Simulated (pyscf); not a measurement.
PySCF, gas phase, ωB97X-D3(BJ)/def2-SVP geometries.

Problem. H₃C–N(CH₃)–SiH₂–N(CH₃)–CH₃ + water (H₂O) → H₃C–NH–CH₃ + H₃C–N(CH₃)–SiH₂–OH
Surface: singlet. Broken: N–Si, H–O. Formed: H–N, O–Si. Give ΔE‡ and ΔE from ωB97M-D3(BJ)/def2-TZVP, relative to the separated reactants.

Solution. ΔE‡ = 14.1 kcal/mol, ΔE = -10.5 kcal/mol. Zero-point energy shifts the barrier by +0.6 kcal/mol. It is a four-centre exchange, with an imaginary mode of 1096i cm⁻¹. On the reactant side the descent ends in a complex, 5.4 kcal/mol under the separated species and 19.8 kcal/mol under the saddle at ωB97X-D3(BJ)/def2-TZVP. On the product side the descent ends in a complex (not fully relaxed), 4.0 kcal/mol under the separated species and 27.8 kcal/mol under the saddle at ωB97X-D3(BJ)/def2-TZVP. H₃C–N(CH₃)–SiH₂–N(CH₃)–CH₃ lies 37.0 kcal/mol over its isomer H₃C–N(CH₃)–Si(CH₃)(CH₃)–NH₂ (electronic energy, ωB97M-D3(BJ)/def2-TZVP). H₃C–NH–CH₃ lies 7.8 kcal/mol over its isomer H₃C–CH₂–NH₂ (electronic energy, ωB97M-D3(BJ)/def2-TZVP). This is the saddle that the search found; another between the same sides may lie lower.
